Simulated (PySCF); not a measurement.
# One shape, several levels: doublet [C2H4]+

Aim: a comparison of 5 runs (U-wB97X-V/STO-3G, UB2PLYP/STO-3G, UM06-2X/STO-3G, NEVPT2(3,3)/STO-3G, ROCCSD(T)/STO-3G) of doublet [C2H4]+. 

The results are computed with PySCF 2.14.0.

2 further runs of the same task are left out: 2 set aside as unsound or not needed.

## 1. The structure to begin with

[C2H4]+: 6 atoms, total charge +1, spin state doublet. SMILES of the parent species: `C=C`. The coordinates come from a PBE0-D4/def2-TZVP relaxation. That shape belongs to the parent species and isn't relaxed for this state.

Bond lengths: C1–C2 1.323 Å, C1–H3 1.085 Å, C1–H4 1.085 Å, C2–H5 1.085 Å, C2–H6 1.085 Å. Angles: C1–C2–H5 121.7°, C1–C2–H6 121.7°, C2–C1–H3 121.7°, C2–C1–H4 121.7°, H5–C2–H6 116.7°, H3–C1–H4 116.7°.

## 2. A single-point energy at U-wB97X-V/STO-3G (run 1)

run.py reads:

```python
from pyscf import gto, dft

system = gto.M(
    atom='''
C     -0.087440    -0.639940    -0.142820
C      0.087490     0.639940     0.142810
H      0.031980    -1.412740     0.608940
H     -0.357440    -0.969100    -1.140500
H     -0.032090     1.412740    -0.608910
H      0.357510     0.969090     1.140480
''',
    verbose=4,
    max_memory=1860,
    charge=1,
    basis='sto-3g',
    spin=1,
)

mf = dft.UKS(system, xc='wb97x-v')
mf.grids.level = 5
mf.nlcgrids.level = 1
mf.conv_tol = 1e-10
mf.kernel()
if not mf.converged:
    mf = mf.newton().run(mf.mo_coeff, mf.mo_occ)

e_final = mf.e_tot
print('E = %.10f Eh' % e_final)
```

Launch:

```console
OMP_NUM_THREADS=1 python run.py
```

Standard output:

```text
PySCF version 2.14.0

[... 95 lines left out ...]
converged SCF energy = -77.2481038612158  <S^2> = 0.75115583  2S+1 = 2.0011555
E = -77.2481038612 Eh
```

It took 16 s on 1 thread of Arm Neoverse V1, shared host; peak memory 0.19 GiB.

## 3. A single-point energy at UB2PLYP/STO-3G (run 2)

input.xyz reads:

```xyz
6

C     -0.087440    -0.639940    -0.142820
C      0.087490     0.639940     0.142810
H      0.031980    -1.412740     0.608940
H     -0.357440    -0.969100    -1.140500
H     -0.032090     1.412740    -0.608910
H      0.357510     0.969090     1.140480
```

job.py reads:

```python
from pyscf import gto, dft, mp

mol = gto.M(
    atom='input.xyz',
    charge=1,
    basis='sto-3g',
    max_memory=1860,
    verbose=4,
    spin=1,
)

mf = dft.UKS(mol)
mf.xc = '0.53*HF + 0.47*B88, 0.73*LYP'
mf.grids.level = 5
mf.conv_tol = 1e-10
mf.kernel()
if not mf.converged:
    mf = mf.newton().run(mf.mo_coeff, mf.mo_occ)

pt = mp.MP2(mf, frozen=2).run()
etot = mf.e_tot + 0.27 * pt.e_corr
print('PT2 part  %.8f' % (0.27 * pt.e_corr))
print(f'total energy: {etot:.8f} hartree')
```

Launch:

```console
OMP_NUM_THREADS=1 python job.py
```

Standard output:

```text
PySCF version 2.14.0

[... 86 lines left out ...]
converged SCF energy = -77.1013384853608  <S^2> = 0.75213547  2S+1 = 2.0021343
[... 1 line left out ...]
******** <class 'pyscf.mp.ump2.UMP2'> ********
nocc = (np.int64(6), np.int64(5)), nmo = (12, 12)
frozen orbitals 2
E(UMP2) = -77.2037395058464  E_corr = -0.102401020485605
E(SCS-UMP2) = -77.2128405485887  E_corr = -0.111502063227933
E_corr(same-spin) = -0.0131298015632225
E_corr(oppo-spin) = -0.0892712189223824
PT2 part  -0.02764828
total energy: -77.12898676 hartree
```

Run time: 3.3 s. Hardware: 1 thread of Arm Neoverse V1, shared host; peak memory 0.19 GiB.

Run 3 isn't shown in full; the table further down has it.

## 4. A single-point energy at NEVPT2(3,3)/STO-3G (run 4)

job.py reads:

```python
import numpy
from pyscf import gto, scf, mp, mcscf, mrpt

mol = gto.M(
    atom='''
C       -0.087440      -0.639940      -0.142820
C        0.087490       0.639940       0.142810
H        0.031980      -1.412740       0.608940
H       -0.357440      -0.969100      -1.140500
H       -0.032090       1.412740      -0.608910
H        0.357510       0.969090       1.140480
''',
    verbose=4,
    charge=1,
    basis='sto-3g',
    max_memory=1860,
    spin=1,
)

mf = mol.ROHF()
mf.conv_tol = 1e-10
mf.kernel()
if not mf.converged:
    mf = mf.newton().run(mf.mo_coeff, mf.mo_occ)

pt = mp.MP2(scf.addons.convert_to_uhf(mf)).run()
noons, natorbs = mcscf.addons.make_natural_orbitals(pt)
print('natural occupations', numpy.round(noons[:40], 4))
cas = mcscf.CASSCF(mf, 3, 3)
cas.fix_spin_(ss=0.75)
cas.natorb = True
cas.kernel(natorbs)
e_pt2 = mrpt.NEVPT(cas).kernel()
etot = cas.e_tot + e_pt2
print(f'total energy: {etot:.8f} hartree')
```

Launch:

```console
OMP_NUM_THREADS=1 python job.py
```

Standard output:

```text
PySCF version 2.14.0

[... 54 lines left out ...]
converged SCF energy = -76.7811058851626
[... 55 lines left out ...]
1-step CASSCF converged in   4 macro ( 46 JK  10 micro) steps
[... 13 lines left out ...]
CASSCF energy = -76.7893179919780
[... 25 lines left out ...]
Nevpt2 Energy = -0.078486652413281
total energy: -76.86780464 hartree
```

It took 1 s on 1 thread of Arm Neoverse V1, shared host; peak memory 0.12 GiB.

## 5. The energy at ROCCSD(T)/STO-3G (run 5)

run.py reads:

```python
from pyscf import gto, cc

mol = gto.M(
    atom=[
    ('C', (-0.087440, -0.639940, -0.142820)),
    ('C', (0.087490, 0.639940, 0.142810)),
    ('H', (0.031980, -1.412740, 0.608940)),
    ('H', (-0.357440, -0.969100, -1.140500)),
    ('H', (-0.032090, 1.412740, -0.608910)),
    ('H', (0.357510, 0.969090, 1.140480)),
],
    verbose=3,
    charge=1,
    basis='sto-3g',
    spin=1,
    max_memory=1860,
)

calc0 = mol.ROHF()
calc0.conv_tol = 1e-10
calc0.kernel()
if not calc0.converged:
    calc0 = calc0.newton().run(calc0.mo_coeff, calc0.mo_occ)

mycc = cc.CCSD(calc0, frozen=2)
mycc.kernel()
e_t = mycc.ccsd_t()
etot = mycc.e_tot + e_t
print('E = %.10f Eh' % etot)
```

Launch:

```console
OMP_NUM_THREADS=1 python run.py
```

Standard output:

```text
converged SCF energy = -76.7811058851626

WARN: RCCSD method does not support ROHF method. ROHF object is converted to UHF object and UCCSD method is called.

E(UCCSD) = -76.8942130131567  E_corr = -0.1131071279940782
UCCSD(T) correction = -0.00073951815832709
E = -76.8949525313 Eh
```

It took 0.91 s on 1 thread of Arm Neoverse V1, shared host; peak memory 0.12 GiB.

## 6. All runs side by side

| run | level | nlc grid | frozen core orbitals | energy (Eh) | HOMO energy (eV) | LUMO energy (eV) | ⟨S²⟩ | wall time |
| --- | --- | --- | --- | --- | --- | --- | --- | --- |
| 1 | U-wB97X-V/STO-3G | 1 | – | -77.248104 | -20.27 | -10.59 | 0.751 | 16 s |
| 2 | UB2PLYP/STO-3G | – | 2 | -77.128987 | -18.96 | -10.82 | 0.752 | 3.3 s |
| 3 | UM06-2X/STO-3G | – | – | -77.251885 | -18.96 | -11.43 | 0.752 | 4.5 s |
| 4 | NEVPT2(3,3)/STO-3G | – | – | -76.867805 | – | – | – | 1 s |
| 5 | ROCCSD(T)/STO-3G | – | 2 | -76.894953 | – | – | 0.750 | 0.91 s |

## 7. What came out

```
                                          quantity         value
                               run 5: total energy  -76.89495 Eh
run 5: correlation energy (2 core orbitals frozen)    -113.8 mEh
                             run 5: (T) correction     -0.74 mEh
          run 5: ⟨S²⟩ of the reference determinant         0.750
                              run 5: T1 diagnostic         0.008
```

**Reading.** Totals of different functionals can't be ranked against each other. In runs 1, 2, 3, 4, 5 the basis is minimal, so the values are rough. All runs together took 25 s, the longest 16 s.
